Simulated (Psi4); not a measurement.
# C3H4O (methylketene): OMP2/cc-pVDZ (density fitting for correlation)

Aim: the vertical singlet–triplet gap of C3H4O (methylketene) at OMP2/cc-pVDZ (density fitting for correlation), from 2 runs. 

The calculation is run with Psi4 1.11.

### 1 The molecule

The species is C3H4O (8 atoms), meant as a singlet with charge 0. As SMILES, `CC=C=O`. The shape is that of a PBE0-D4/def2-TZVP optimisation.

Bond lengths: C1–C2 1.502 Å, C2–C3 1.308 Å, C3–O4 1.160 Å, C1–H5 1.093 Å, C1–H6 1.093 Å, C1–H7 1.090 Å, C2–H8 1.084 Å. Angles: C1–C2–C3 123.5°, C2–C3–O4 179.9°, C1–C2–H8 121.0°, C3–C2–H8 115.6°, C2–C1–H5 111.1°, C2–C1–H6 111.1°, C2–C1–H7 111.3°, H5–C1–H6 107.9°, H5–C1–H7 107.7°, H6–C1–H7 107.7°.

### 2 The energy at OMP2/cc-pVDZ (density fitting for correlation)

Contents of c3h4o.xyz:

```xyz
8
C3H4O
C     -0.527260     0.797080    -0.183660
C     -0.086970    -0.563690     0.274760
C      1.122630    -1.027770     0.097370
O      2.196540    -1.437400    -0.061070
H     -1.351730     0.723880    -0.897750
H     -0.866500     1.405090     0.659100
H      0.287360     1.332930    -0.671970
H     -0.774070    -1.230150     0.783200
```

Contents of run.py:

```python
import psi4

psi4.set_memory('2200 MB')
psi4.set_num_threads(1)
psi4.core.set_output_file('psi4.out', False)

with open('c3h4o.xyz') as f:
    atoms = ''.join(f.readlines()[2:])
mol = psi4.geometry('0 1\n' + atoms + 'symmetry c1')

options = {'basis': 'cc-pVDZ', 'reference': 'rhf', 'puream': True, 'e_convergence': 1e-09, 'd_convergence': 1e-08, 'scf_type': 'pk', 'num_frozen_docc': 4}
psi4.set_options(options)

result, w = psi4.energy("omp2", return_wfn=True)
print('E =', round(result, 9))
for k, v in sorted(psi4.core.scalar_variables().items()):
    print(f'{k:45s} {v:18.10f}')
```

The run is started by

```
$ python run.py
```

psi4.out:

```text
[...]
  Running in c1 symmetry.
[...]
  Nuclear repulsion =  102.657274662979447
[...]
  Multiplicity = 1
[...]
  Nalpha       = 15
  Nbeta        = 15
[...]
    Number of basis functions: 76
[...]
   @RHF iter   1:  -190.68273373523039   -7.57006e-01   5.51088e-03 ADIIS/DIIS
[...]
   @RHF iter  13:  -190.77695695238776   -2.04636e-12   3.30448e-09 DIIS
[...]
    Orbital Energies [Eh]
    ---------------------
    Doubly Occupied:
       1A    -20.622096     2A    -11.376124     3A    -11.249479
       4A    -11.241132     5A     -1.466926     6A     -1.083137
       7A     -0.931366     8A     -0.741498     9A     -0.679299
      10A     -0.637530    11A     -0.617251    12A     -0.574433
      13A     -0.552984    14A     -0.528620    15A     -0.341551
[...]
  @RHF Final Energy:  -190.77695695238776
   => Energetics <=
    Nuclear Repulsion Energy =            102.6572746629794466
    One-Electron Energy =                -461.5816081843112215
    Two-Electron Energy =                 168.1473765689440256
    Total Energy =                       -190.7769569523877635
[...]
 Multipole Moments:
 ------------------------------------------------------------------------------------
     Multipole            Electronic (a.u.)      Nuclear  (a.u.)        Total (a.u.)
 ------------------------------------------------------------------------------------
 L = 1.  Multiply by 2.5417464519 to convert [e a0] to [Debye]
 Dipole X            :          4.4057571           -5.1059281           -0.7001710
 Dipole Y            :         -3.7778359            4.1141787            0.3363428
 Dipole Z            :          0.2700412           -0.1972446            0.0727966
 Magnitude           :                                                    0.7801700
[...]
	Warning: cc_lambda option is changed to TRUE
	For this residual convergence, default PCG convergence is:     1.00e-07
[...]
	DF-MP2 Total Energy (a.u.)         :  -191.35463837474927
[...]
	DF-MP2 Total Energy (a.u.)         :  -191.36519537463030
[...]
	DF-OMP2 Total Energy (a.u.)        :  -191.36519537459972
[...]
```

The script printed:

```text
E = -191.365195375
CURRENT CORRELATION ENERGY                         -0.5882384222
CURRENT ENERGY                                   -191.3651953746
CURRENT REFERENCE ENERGY                         -190.7769569524
DD SOLVATION ENERGY                                 0.0000000000
HF KINETIC ENERGY                                 190.5746502119
HF POTENTIAL ENERGY                              -381.3516071642
HF TOTAL ENERGY                                  -190.7769569524
HF VIRIAL RATIO                                     2.0010615617
MP2 CORRELATION ENERGY                             -0.5776814224
MP2 DOUBLES ENERGY                                 -0.5776814224
MP2 SINGLES ENERGY                                  0.0000000000
MP2 TOTAL ENERGY                                 -191.3546383747
NUCLEAR REPULSION ENERGY                          102.6572746630
OMP2 CORRELATION ENERGY                            -0.5882384222
OMP2 REFERENCE CORRECTION ENERGY                    0.0122706692
OMP2 TOTAL ENERGY                                -191.3651953746
ONE-ELECTRON ENERGY                              -461.5816081843
PCM POLARIZATION ENERGY                             0.0000000000
PE ENERGY                                           0.0000000000
SCF ITERATION ENERGY                             -190.7769569524
SCF ITERATIONS                                     13.0000000000
SCF TOTAL ENERGY                                 -190.7769569524
SCS(N)-MP2 CORRELATION ENERGY                     190.7769569524
SCS(N)-MP2 TOTAL ENERGY                             0.0000000000
SCS(N)-OMP2 CORRELATION ENERGY                    190.7769569524
SCS(N)-OMP2 TOTAL ENERGY                            0.0000000000
SCS-MP2 CORRELATION ENERGY                        190.7769569524
SCS-MP2 TOTAL ENERGY                                0.0000000000
SCS-OMP2 CORRELATION ENERGY                       190.7769569524
SCS-OMP2 TOTAL ENERGY                               0.0000000000
SOS-MP2 CORRELATION ENERGY                        190.7769569524
SOS-MP2 TOTAL ENERGY                                0.0000000000
SOS-OMP2 CORRELATION ENERGY                       190.7769569524
SOS-OMP2 TOTAL ENERGY                               0.0000000000
TWO-ELECTRON ENERGY                               168.1473765689
```

It took 7.2 s on 1 thread of Intel Xeon 6975P-C (Granite Rapids), shared host; peak memory 0.28 GiB.

### 3 The triplet

Contents of input.dat:

```
memory 2200 MB

molecule {
  0 3
  C     -0.527260     0.797080    -0.183660
  C     -0.086970    -0.563690     0.274760
  C      1.122630    -1.027770     0.097370
  O      2.196540    -1.437400    -0.061070
  H     -1.351730     0.723880    -0.897750
  H     -0.866500     1.405090     0.659100
  H      0.287360     1.332930    -0.671970
  H     -0.774070    -1.230150     0.783200
  units angstrom
  symmetry c1
}

set {
  basis cc-pVDZ
  reference uhf
  puream true
  e_convergence 1e-09
  d_convergence 1e-08
  scf_type pk
  num_frozen_docc 4
  maxiter 100
}

energy("omp2")
```

The run is started by

```
$ psi4 -n 1 input.dat output.dat
```

output.dat:

```text
[...]
  Running in c1 symmetry.
[...]
  Nuclear repulsion =  102.657274662979447
[...]
  Multiplicity = 3
[...]
  Nalpha       = 16
  Nbeta        = 14
[...]
    Number of basis functions: 76
[...]
   @UHF iter   1:  -190.56763660236768   -6.41909e-01   5.05665e-03 ADIIS/DIIS
[...]
   @UHF iter  18:  -190.67538066286519   -1.44951e-12   5.40530e-09 DIIS
[...]
   @S^2 Observed:                2.050028944E+00
[...]
    Orbital Energies [Eh]
    ---------------------
    Alpha Occupied:
       1A    -20.601244     2A    -11.306160     3A    -11.280925
       4A    -11.250183     5A     -1.456514     6A     -1.129040
       7A     -0.954917     8A     -0.756607     9A     -0.701485
      10A     -0.666319    11A     -0.640986    12A     -0.595855
      13A     -0.592886    14A     -0.551078    15A     -0.415585
      16A     -0.242596
    Alpha Virtual:
      17A      0.184256    18A      0.207882    19A      0.230518
      20A      0.241196    21A      0.250228    22A      0.352287
      23A      0.408578    24A      0.462939    25A      0.592212
[...]
  @UHF Final Energy:  -190.67538066286519
   => Energetics <=
    Nuclear Repulsion Energy =            102.6572746629794466
    One-Electron Energy =                -461.7114028307753983
    Two-Electron Energy =                 168.3787475049307716
    Total Energy =                       -190.6753806628651944
  UHF NO Occupations:
  HONO-2 :   14  A 1.9813380
  HONO-1 :   15  A 1.0000000
[...]
 Multipole Moments:
 ------------------------------------------------------------------------------------
     Multipole            Electronic (a.u.)      Nuclear  (a.u.)        Total (a.u.)
 ------------------------------------------------------------------------------------
 L = 1.  Multiply by 2.5417464519 to convert [e a0] to [Debye]
 Dipole X            :          3.9881570           -5.1059281           -1.1177711
 Dipole Y            :         -3.5633460            4.1141787            0.5508327
 Dipole Z            :          0.3073817           -0.1972446            0.1101371
 Magnitude           :                                                    1.2509832
[...]
	Warning: cc_lambda option is changed to TRUE
	For this residual convergence, default PCG convergence is:     1.00e-07
[...]
	DF-SCS-MP2 Total Energy (a.u.)     :  -191.20072012175072
	DF-SOS-MP2 Total Energy (a.u.)     :  -191.19387360751875
[...]
	DF-SCS-OMP2 Total Energy (a.u.)    :  -191.21118169436963
	DF-SOS-OMP2 Total Energy (a.u.)    :  -191.16131741512723
	DF-SCS(N)-OMP2 Total Energy (a.u.) :  -190.92387529245153
[...]
	DF-OMP2 Total Energy (a.u.)        :  -191.22745599993758
[...]
```

Run time: 18 s. Hardware: 1 thread of Intel Xeon 6975P-C (Granite Rapids), shared host; peak memory 0.28 GiB.

### 4 Summary of results

Level: OMP2/cc-pVDZ (density fitting for correlation), 4 core orbitals frozen.

| quantity | value |
| --- | --- |
| singlet: total energy | -191.36520 Eh |
| singlet: HOMO energy (Hartree–Fock orbitals) | -9.29 eV |
| singlet: LUMO energy (Hartree–Fock orbitals) | 3.68 eV |
| singlet: HOMO–LUMO gap (Hartree–Fock orbitals) | 12.97 eV |
| singlet: correlation energy (4 core orbitals frozen) | -588.2 mEh |
| triplet: total energy | -191.22746 Eh |
| triplet: HOMO energy (Hartree–Fock orbitals) (highest over α and β) | -6.60 eV |
| triplet: LUMO energy (Hartree–Fock orbitals) (lowest over α and β) | 1.08 eV |
| triplet: correlation energy (4 core orbitals frozen) | -552.1 mEh |
| triplet: ⟨S²⟩ of the reference determinant | 2.050 |
| vertical energy of the triplet above the singlet | 3.748 eV |

**Reading.** At this shape the triplet lies 3.75 eV (362 kJ/mol) above the singlet.
